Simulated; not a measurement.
PBE against CCSD(T) for CH2O. Each level is taken at its own relaxed geometries (where no basis is named, def2-TZVP; correlated levels with the program's default frozen cores; DFT functionals carry a dispersion term only where D3 is named).

The structure compared is the lowest at CCSD(T) among those that both levels reach and that pass the checks made (modes over 15 cm⁻¹, clear bonding, no singlet with degenerate open orbitals and, where defined, T1 under 0.022 for singlets or 0.03 for open shells and <S²> within 0.1 of the pure value). Its geometry at PBE:

```xyz
4

C     -0.0045     0.0005     0.0000
O      1.1962    -0.1326    -0.0006
H     -0.7002    -0.8758     0.0047
H     -0.4915     1.0079    -0.0041
```
Charge 0, spin multiplicity 1.

```json
[
 {"quantity": "triplet above singlet (kcal/mol)", "BLYP/6-31G*": "68.8", "PBE": "67.6", "r2SCAN": "62.8", "r2SCANh": "62.2", "CAM-B3LYP": "67.8", "MP2": "82.3", "CCSD(T)": "…"},
 {"quantity": "mean C–H bond of the singlet (Å)", "BLYP/6-31G*": "1.121", "PBE": "1.119", "r2SCAN": "1.111", "r2SCANh": "1.108", "CAM-B3LYP": "1.106", "MP2": "1.103", "CCSD(T)": "…"},
 {"quantity": "mean O–C bond of the singlet (Å)", "BLYP/6-31G*": "1.218", "PBE": "1.208", "r2SCAN": "1.199", "r2SCANh": "1.196", "CAM-B3LYP": "1.195", "MP2": "1.211", "CCSD(T)": "…"},
 {"quantity": "highest mode of the singlet (cm⁻¹)", "BLYP/6-31G*": "2841", "PBE": "2835", "r2SCAN": "2903", "r2SCANh": "2943", "CAM-B3LYP": "2981", "MP2": "3040", "CCSD(T)": "…"},
 {"quantity": "harmonic zero-point energy of the singlet (kcal/mol)", "BLYP/6-31G*": "16.21", "PBE": "16.09", "r2SCAN": "16.53", "r2SCANh": "16.73", "CAM-B3LYP": "16.85", "MP2": "16.86", "CCSD(T)": "…"}
]
```

Question: Estimate the withheld CCSD(T) values from the levels shown.

Answer: 
- triplet above singlet (kcal/mol), CCSD(T): 73.3
- mean C–H bond of the singlet (Å), CCSD(T): 1.106
- mean O–C bond of the singlet (Å), CCSD(T): 1.209
- highest mode of the singlet (cm⁻¹), CCSD(T): 2993
- harmonic zero-point energy of the singlet (kcal/mol), CCSD(T): 16.70

PBE − CCSD(T): triplet above singlet (kcal/mol) -5.7; mean C–H bond of the singlet (Å) +0.013; mean O–C bond of the singlet (Å) -0.001; highest mode of the singlet (cm⁻¹) -158; harmonic zero-point energy of the singlet (kcal/mol) -0.62.

Energy differences are electronic, without zero-point terms. Open shells are unrestricted. Singlets are restricted at MP2, CCSD(T). Singlets are unrestricted at BLYP/6-31G*, PBE, r2SCAN, r2SCANh, CAM-B3LYP. CCSD(T) started from a stationary point reached with r2SCANh/def2-TZVP; MP2 started from a stationary point reached with r2SCANh/def2-TZVP. Only some starts were tried; other isomers or loose complexes may lie lower. Modes are matched by rank, not by symmetry. The multiplicity alone is fixed; the levels may sit in different spatial states. 

CCSD(T) is a level with limits of its own, so these are differences from it and not errors. Differences are taken before rounding.
Like structures have the same bonds, angles within 12° and torsions within 30°; open shells and d-metal species must also agree within 0.045 Å and 12 % in the top mode, and such a diatomic may not be both longer by over 0.015 Å and stiffer by over 3 % at one level, to screen out the grossest mismatches of electronic state.
Bonds are judged by distance (1.2 times the sum of covalent radii, 1.32 for bridging hydrogen, 1.5 where pieces are held stiffly; atoms across a flat four-ring of two O, N, S or halogen bridges, and doubly bridged s-block atoms, are not joined).
